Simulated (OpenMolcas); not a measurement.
# quartet PH2, step by step

We compute a single-point energy (UHF/3-21G), then a single-point energy (CASSCF(3,3)/3-21G), then a single-point energy (CASPT2(3,3)/3-21G), then a single-point energy (SC-NEVPT2(3,3)/3-21G), then the energy (MRCI(3,3)/3-21G) of quartet PH2. 

The results are computed with OpenMolcas 26.06.

### Step 1. The system as given

PH2: 3 atoms, total charge 0, spin state quartet. As SMILES of the parent species, `[PH2]`. The coordinates come from a PBE0-D4/def2-TZVP relaxation. That shape belongs to the parent species and isn't relaxed for this state.

Bond lengths: P1–H2 1.424 Å, P1–H3 1.424 Å. Angles: H2–P1–H3 91.5°.

### Step 2. The energy at UHF/3-21G (run 1)

step1.inp

```
&GATEWAY
 BasLib
 $CurrDir
 Coord
 3
 bohr
 P      0.99348572    -0.58462457     0.48794618
 H      0.21663820     1.98702812     0.33400909
 H     -1.21012392    -1.40240355    -0.82197417
 Basis
 3-21G
 Group
 NoSym

&SEWARD

&SCF
 UHF
 Spin
 4
 Scramble
 0.25
 PrOrbitals
 1 1
```

The basis set 3-21G is read from a file made from the Basis Set Exchange's data (not shown).

Run with:

```sh
$ export MOLCAS_MEM=1860
$ pymolcas step1.inp > step1.log
```

The log of the run:

```text
--- Start Module: gateway ---
[...]
--- Stop Module: gateway /rc=_RC_ALL_IS_WELL_ ---
--- Start Module: seward ---
[...]
      Basis functions           17
--- Stop Module: seward /rc=_RC_ALL_IS_WELL_ ---
--- Start Module: scf ---
[...]
       Convergence after  16 Iterations
[...]
::    Total SCF energy                               -339.8897256205
[...]
      Total spin, S                                     1.5007628256
[...]
      Total electronic charge=   17.000000
      Total            charge=   -0.000000
[...]
      Dipole Moment (debye):
      Origin of the operator (angstrom)=    0.4775   -0.2810    0.2345
                   X=  5.4654E-01               Y= -3.2175E-01               Z=  2.6842E-01           Total=  6.8868E-01
      Quadrupole Moment (debye*angstrom):
[...]
--- Stop Module: scf /rc=_RC_ALL_IS_WELL_ ---
[...]
```

It took 1.6 s on 1 thread of Arm Neoverse V2, shared host; peak memory 0.37 GiB.

### Step 3. A single-point energy at CASSCF(3,3)/3-21G (run 2)

step2.input

```
>>> EXPORT MOLCAS_PRINT=2

&gateway
 baslib
 $CurrDir
 coord
 3
 bohr
 P      0.99348572    -0.58462457     0.48794618
 H      0.21663820     1.98702812     0.33400909
 H     -1.21012392    -1.40240355    -0.82197417
 basis
 3-21G
 group
 NoSym

&seward

&rasscf
 fileorb
 $CurrDir/step1.UnaOrb
 spin
 4
 nactel
 3 0 0
 inactive
 7
 ras2
 3
 orblisting
 Nothing
 orbappear
 Compact
```

The basis set 3-21G is read from a file made from the Basis Set Exchange's data (not shown).

Run with:

```sh
$ export MOLCAS_MEM=1860
$ pymolcas step2.input > step2.log
```

The log of the run:

```text
--- Start Module: gateway ---
[...]
--- Stop Module: gateway /rc=_RC_ALL_IS_WELL_ ---
--- Start Module: seward ---
[...]
      Basis functions           17
--- Stop Module: seward /rc=_RC_ALL_IS_WELL_ ---
--- Start Module: rasscf ---
[...]
      Number of active orbitals                  3
[...]
      Spin quantum number                      1.5
[...]
      Active orbitals                            3
[...]
      Number of CSFs                             1
[...]
      Number of root(s) required                 1
[...]
      Convergence after  7 iterations
[...]
      printout of CI-coefficients larger than  0.05 for root  1
      energy=    -339.888410
      conf/sym  111     Coeff  Weight
             1  uuu   1.00000 1.00000
      Natural orbitals and occupation numbers for root  1
      sym 1:   1.000000   1.000000   1.000000
      ************************************************************************************************************************
      *                                                    Final results                                                     *
[...]
::    RASSCF root number  1 Total energy:   -339.88840967
[...]
      Total electronic charge=   17.000000
      Total            charge=   -0.000000
[...]
      Dipole Moment (debye):
      Origin of the operator (angstrom)=    0.4775   -0.2810    0.2345
                   X=  5.6424E-01               Y= -3.3214E-01               Z=  2.7711E-01           Total=  7.1096E-01
      Quadrupole Moment (debye*angstrom):
[...]
--- Stop Module: rasscf /rc=_RC_ALL_IS_WELL_ ---
[...]
```

Wall time 1.5 s (1 thread of Arm Neoverse V2, shared host); peak memory 0.37 GiB.

### Step 4. The energy at CASPT2(3,3)/3-21G (run 3)

step3.inp

```
* H2P CASPT2

&GATEWAY
 BASLIB=$CurrDir
 COORD
 3
 bohr
 P      0.99348572    -0.58462457     0.48794618
 H      0.21663820     1.98702812     0.33400909
 H     -1.21012392    -1.40240355    -0.82197417
 BASIS=3-21G
 GROUP=NoSym

&SEWARD

&RASSCF
 FILEORB=$CurrDir/step2.RasOrb
 SPIN=4
 NACTEL=3 0 0
 INACTIVE=7
 RAS2=3
 ORBLISTING=Nothing
 ORBAPPEAR=Compact

&CASPT2
 IMAGINARY=0.1
 FROZEN=5
```

The basis set 3-21G is read from a file made from the Basis Set Exchange's data (not shown).

Run with:

```sh
$ export MOLCAS_MEM=1860
$ pymolcas step3.inp > step3.log
```

The log of the run:

```text
--- Start Module: gateway ---
[...]
--- Stop Module: gateway /rc=_RC_ALL_IS_WELL_ ---
[...]
      Basis functions           17
[...]
--- Start Module: rasscf ---
[...]
      Number of active orbitals                  3
[...]
      Spin quantum number                      1.5
[...]
      Active orbitals                            3
[...]
      Number of CSFs                             1
[...]
      Number of root(s) required                 1
[...]
      Convergence after  4 iterations
[...]
      printout of CI-coefficients larger than  0.05 for root  1
      energy=    -339.888410
      conf/sym  111     Coeff  Weight
             1  uuu   1.00000 1.00000
      Natural orbitals and occupation numbers for root  1
      sym 1:   1.000000   1.000000   1.000000
      ************************************************************************************************************************
      *                                                    Final results                                                     *
[...]
::    RASSCF root number  1 Total energy:   -339.88840967
[...]
      Total electronic charge=   17.000000
      Total            charge=   -0.000000
[...]
      Dipole Moment (debye):
      Origin of the operator (angstrom)=    0.4775   -0.2810    0.2345
                   X=  5.6423E-01               Y= -3.3213E-01               Z=  2.7711E-01           Total=  7.1095E-01
      Quadrupole Moment (debye*angstrom):
[...]
--- Stop Module: rasscf /rc=_RC_ALL_IS_WELL_ ---
--- Start Module: caspt2 ---
[...]
 ###    WARNING: User changed nr of frozen orbitals.                         ###
 ###############################################################################
[...]
      E2 (Variational):          -0.0395671896
      Total energy:            -339.9279768556
[...]
      Reference weight:           0.98053
[...]
::    CASPT2 Root  1     Total energy:   -339.92797686
[...]
--- Stop Module: caspt2 /rc=_RC_ALL_IS_WELL_ ---
[...]
```

Run time: 1.5 s. Hardware: 1 thread of Arm Neoverse V2, shared host; peak memory 0.37 GiB.

### Step 5. The energy at SC-NEVPT2(3,3)/3-21G (run 4)

step4.input

```
* H2P NEVPT2
>>> EXPORT MOLCAS_PRINT=2

&GATEWAY
  BasLib = $CurrDir
  Coord
  3
  bohr
  P      0.99348572    -0.58462457     0.48794618
  H      0.21663820     1.98702812     0.33400909
  H     -1.21012392    -1.40240355    -0.82197417
  Basis = 3-21G
  Group = NoSym

&SEWARD

&RASSCF
  FileOrb = $CurrDir/step2.RasOrb
  Spin = 4
  Nactel = 3 0 0
  Inactive = 7
  Ras2 = 3
  OrbListing = Nothing
  OrbAppear = Compact

&CASPT2
  SC-NEVPT2
  Frozen = 5
```

The basis set 3-21G is read from a file made from the Basis Set Exchange's data (not shown).

Run with:

```sh
$ export MOLCAS_MEM=1860
$ pymolcas step4.input > step4.log
```

The log of the run:

```text
--- Start Module: gateway ---

                                              &GATEWAY

                       available to each process: 1.9 GB of memory, 1 thread

 Basis Set     1 Label: P.3-21G
 Basis set is read from library:.
 basistype.tbl is not found

 Basis Set     2 Label: H.3-21G
 Basis set is read from library:.
 basistype.tbl is not found

++    Symmetry information:
      ---------------------

                    Character Table for C1

                             E
                    a        1  x, y, xy, Rz, z, xz, Ry, yz, Rx, I
--

++    Basis set information:
      ----------------------

      Basis set label: P.3-21G.........

      Electronic valence basis set:
      ------------------
      Associated Effective Charge  15.000000 au
      Associated Actual Charge     15.000000 au
      Nuclear Model: Point charge

      Shell  nPrim  nBasis  Cartesian Spherical Contaminant
         s       9       4        X
         p       6       3        X

      Basis set label: H.3-21G.........

[... 97 lines left out ...]
      Nuclear repulsion energy =   11.40838569
[... 76 lines left out ...]
      Convergence after  4 iterations
[... 10 lines left out ...]
      printout of CI-coefficients larger than  0.05 for root  1
[... 1 line left out ...]
      conf/sym  111     Coeff  Weight
[... 6 lines left out ...]
      *                                                    Final results                                                     *
[... 6 lines left out ...]
      RASSCF energy for state  1                   -339.88840967
[... 12 lines left out ...]
::    RASSCF root number  1 Total energy:   -339.88840967
[... 29 lines left out ...]
      Dipole Moment (debye):
[... 28 lines left out ...]
      Spin density orbitals for root   1 are written to the SPDORB.1 file
[... 56 lines left out ...]
      Imaginary shift                            0.00
[... 11 lines left out ...]
++ NEVPT2 computation for group   1

********************************************************************************
 Multi-State initialization phase begins for group   1
--------------------------------------------------------------------------------
********************************************************************************
 Compute H0 matrices for state    1
--------------------------------------------------------------------------------
--------------------------------------------------------------------------------
 H0 matrices have been computed.

********************************************************************************
  NEVPT2 EQUATION SOLUTION
--------------------------------------------------------------------------------
 ###############################################################################
 ###    Location: AixRd                                                      ###
 ###    File: LUCIEX                                                         ###
 ###    Premature abort while reading buffer from disk                       ###
 ###    End of file reached                                                  ###
 ###############################################################################

--- Stop Module: caspt2 /rc=-6 ---

.########################.
.# Non-zero return code #.
.########################.

    Timing: Wall=1.29 User=1.02 System=0.26
```

Run time: 1.5 s. Hardware: 1 thread of Arm Neoverse V2, shared host; peak memory 0.37 GiB.

The run ended with an error.

### Step 6. A single-point energy at MRCI(3,3)/3-21G (run 5)

step5.input

```
* H2P MRCI

&gateway
  baslib=$CurrDir
  coord
  3
  bohr
  P      0.99348572    -0.58462457     0.48794618
  H      0.21663820     1.98702812     0.33400909
  H     -1.21012392    -1.40240355    -0.82197417
  basis=3-21G
  group=NoSym

&seward

&rasscf
  fileorb=$CurrDir/step2.RasOrb
  spin=4
  nactel=3 0 0
  inactive=7
  ras2=3
  orblisting=Nothing
  orbappear=Compact

&motra
  lumorb
  frozen=5

&guga
  electrons=7
  spin=4
  inactive=2
  active=3
  ciall=1

&mrci
  sdci
```

The basis set 3-21G is read from a file made from the Basis Set Exchange's data (not shown).

Run with:

```sh
$ export MOLCAS_MEM=1860
$ pymolcas step5.input > step5.log
```

The log of the run:

```text
--- Start Module: gateway ---
[...]
--- Stop Module: gateway /rc=_RC_ALL_IS_WELL_ ---
[...]
      Basis functions           17
[...]
      Number of active orbitals                  3
[...]
      Spin quantum number                      1.5
[...]
      Active orbitals                            3
[...]
      Number of CSFs                             1
[...]
      Number of root(s) required                 1
[...]
      Convergence after  4 iterations
[...]
      printout of CI-coefficients larger than  0.05 for root  1
      energy=    -339.888410
      conf/sym  111     Coeff  Weight
             1  uuu   1.00000 1.00000
      Natural orbitals and occupation numbers for root  1
      sym 1:   1.000000   1.000000   1.000000
      ************************************************************************************************************************
      *                                                    Final results                                                     *
[...]
::    RASSCF root number  1 Total energy:   -339.88840967
[...]
      Dipole Moment (debye):
      Origin of the operator (angstrom)=    0.4775   -0.2810    0.2345
                   X=  5.6423E-01               Y= -3.3213E-01               Z=  2.7711E-01           Total=  7.1095E-01
      Quadrupole Moment (debye*angstrom):
[...]
      *** WARNING: Default frozen orbitals is overwritten by user input.
      *** Default values:   5
[...]
--- Start Module: guga ---
[...]
--- Stop Module: guga /rc=_RC_ALL_IS_WELL_ ---
--- Start Module: mrci ---
[...]
       (But an ACPF correction will be computed)
       USE THE DEFAULT ACPF G-VALUE GFAC=  0.28571428571428570
[...]
                      CI ENERGY:  -339.94486028
[...]
                ACPF CORRECTION:    -0.00249894
[...]
      Total electronic charge=   17.000000
      Total            charge=   -0.000000
[...]
     ACPF CORRECTION:     -0.00249894
[...]
  CI State   1     Total energy:   -339.94486028     QDav:     -0.00356158     QACPF:     -0.00249894
[...]
--- Stop Module: mrci /rc=_RC_ALL_IS_WELL_ ---
[...]
```

Run time: 1.6 s. Hardware: 1 thread of Arm Neoverse V2, shared host; peak memory 0.37 GiB.

### Step 7. Outcome

| quantity | value |
| --- | --- |
| run 1, UHF/3-21G: total energy | -339.88973 Eh |
| run 1, UHF/3-21G: dipole moment | 0.69 D |
| run 1, UHF/3-21G: HOMO energy (highest over α and β) | -4.00 eV |
| run 1, UHF/3-21G: LUMO energy (lowest over α and β) | -1.02 eV |
| run 1, UHF/3-21G: ⟨S²⟩ | 3.753 |
| run 2, CASSCF(3,3)/3-21G: total energy | -339.88841 Eh |
| run 2, CASSCF(3,3)/3-21G: dipole moment (CASSCF density) | 0.71 D |
| run 3, CASPT2(3,3)/3-21G: total energy | -339.92798 Eh |
| run 3, CASPT2(3,3)/3-21G: dipole moment (CASSCF density) | 0.71 D |
| run 5, MRCI(3,3)/3-21G: total energy | -339.94486 Eh |
| run 5, MRCI(3,3)/3-21G: dipole moment (CASSCF density) | 0.71 D |
| run 4, SC-NEVPT2(3,3)/3-21G | no result (crashed) |

In words: Mulliken charges (run 1, UHF/3-21G) run from -0.12 on H2 to +0.24 on P1. Mulliken charges (run 2, CASSCF(3,3)/3-21G) run from -0.12 on H2 to +0.25 on P1. Mulliken charges (run 3, CASPT2(3,3)/3-21G) of the CASSCF density run from -0.12 on H2 to +0.25 on P1; they depend strongly on the basis. 1 of the 5 runs did not end normally.
